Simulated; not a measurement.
A CCSD(T) single point on C4H11N, SMILES `CCCNC`.

```yaml
crystal:
  periodic: [false, false, false]
  atoms:
    - {symbol: C, position_ang: [-1.086151, 0.747773, 1.486074]}
    - {symbol: C, position_ang: [0.330646, 0.713738, 0.941831]}
    - {symbol: C, position_ang: [0.708299, -0.632220, 0.339624]}
    - {symbol: N, position_ang: [-0.143974, -1.007771, -0.772598]}
    - {symbol: C, position_ang: [0.129770, -0.284264, -1.993695]}
    - {symbol: H, position_ang: [-1.806284, 0.503847, 0.703270]}
    - {symbol: H, position_ang: [-1.334232, 1.731848, 1.890274]}
    - {symbol: H, position_ang: [-1.213968, 0.015233, 2.288641]}
    - {symbol: H, position_ang: [1.047988, 0.940517, 1.737538]}
    - {symbol: H, position_ang: [0.461108, 1.501044, 0.191531]}
    - {symbol: H, position_ang: [1.775023, -0.606377, 0.050867]}
    - {symbol: H, position_ang: [0.605084, -1.402558, 1.111244]}
    - {symbol: H, position_ang: [-0.063118, -2.000605, -0.940311]}
    - {symbol: H, position_ang: [1.193121, -0.299133, -2.289582]}
    - {symbol: H, position_ang: [-0.166903, 0.762356, -1.890264]}
    - {symbol: H, position_ang: [-0.459310, -0.706228, -2.810142]}
basis:
  gaussian: {orbitals: def2-SVP}
correlation: {method: ccsd_t}
```

```sh
$ dft run in.yaml --threads 4 --pin off --events-out ev --progress --plain --max-ram 10444MiB
```

Output of the program, abridged:

```
Functional definition: HF
1296 factors; integrals over basis functions are off by at most 1.4e-3 eV
mean field evaluation 1: about -5769.9033 eV, gradient 3.4e1 eV
mean field evaluation 2: about -5769.9094 eV, gradient 3.4e1 eV
mean field evaluation 4: about -5773.1456 eV, gradient 4.1e0 eV
mean field evaluation 8: about -5773.1933 eV, gradient 1.2e-4 eV
mean field -5773.19334413 eV, -212.1609421859 hartree, gradient 1.3e-6 eV, S^2 0.000000; 0 other end points of the search recorded, 0 dependent functions left out
5 core orbitals not correlated: weight in the atoms' cores, before any rotation towards them, 1.000 or more for the frozen orbitals, at most 0.000 for the correlated occupied ones
reference -5773.19334413 eV, -212.1609421859 hartree; 16, 16 occupied and 104, 104 virtual orbitals, 1296 factors
second order -20.50308740 eV of doubles, -0.00000000 eV of singles
cycle   1  -21.72827351 eV  change    -1.2e0 eV  update   8.6e-2
cycle   2  -22.28360437 eV  change   -5.6e-1 eV  update   2.5e-2
cycle   3  -22.35809483 eV  change   -7.4e-2 eV  update   8.7e-3
cycle   4  -22.35947772 eV  change   -1.4e-3 eV  update   2.2e-3
cycle   5  -22.36048886 eV  change   -1.0e-3 eV  update   7.7e-4
cycle   6  -22.36060218 eV  change   -1.1e-4 eV  update   2.2e-4
cycle   7  -22.36055223 eV  change    5.0e-5 eV  update   8.8e-5
cycle   8  -22.36054812 eV  change    4.1e-6 eV  update   3.3e-5
perturbative correction -0.63279587 eV, -0.0232548194 hartree
Total energy: -5796.18668812 eV, -213.0059319921 hartree
```

Hardware: 4 threads of an INTEL XEON PLATINUM 8581C on a shared host. Wall time 6 s, peak host memory 0.85 GiB.

The correlation energy is -22.993 eV, 2.8 % of it from (T); the T1 diagnostic reads 0.0074.

Hardware used for the timed runs behind this: 4 threads of Intel Xeon Platinum 8581C. The machines were shared with other jobs. The program was a development build.
